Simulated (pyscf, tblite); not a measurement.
**Routes from `[CH3][O][GaH2]`**

Candidate steps break at most two bonds and form at most two. Each was searched with GFN2-xTB (tblite) first. Structures and frequencies: ωB97X-D3(BJ)/def2-SVP in PySCF. MP2 and CC: frozen core, UHF for open shells. ΔMP2 is the change of the MP2 total energy from the triple- to the quadruple-zeta basis. Energies: CCSD(T)/def2-TZVPP + ΔMP2(QZVPP), kcal/mol, from the reactant's lowest minimum found, singlet surface; ΔG‡ with ideal gas, 1 atm, RRHO with modes under 100 cm⁻¹ raised to 100, one conformer, R ln 2 for chiral ones without a mode under 150 cm⁻¹.

| products | type | ΔE‡ | ΔE | ΔG‡ 298 K | ΔG‡ 900 K | ν‡ (cm⁻¹) |
|---|---|---|---|---|---|---|
| HO–CH₂–GaH₂ | concerted two-bond exchange | 89.3 | +24.1 | 86.0 | 86.8 | 1897i |
| CH₄ + O=GaH | elimination | 95.8 | +18.6 | 93.2 | 93.1 | 1476i |

Candidates for which no direct saddle was found, with how the search ended (this doesn't prove that none exists):
- H₃C–GaH–OH: search ended on a saddle between other species
- SMILES [CH2]1[O][GaH]1 + H₂: search ended on a saddle between other species

Plain bond fissions and candidates not yet searched are not listed, and one of them may be faster. Each barrier is that of the saddle found; lower ones may exist. The CCSD(T) − MP2 part came from the unnamed code, without density fitting, on the same reference. The frozen core leaves the outer d or s,p core shells of the metals and heavy elements correlated in the MP2 and CC values, and def2-TZVPP describes them poorly, which can shift differences by a few kcal/mol. Elements up to Kr have no core potential and no relativistic terms here.
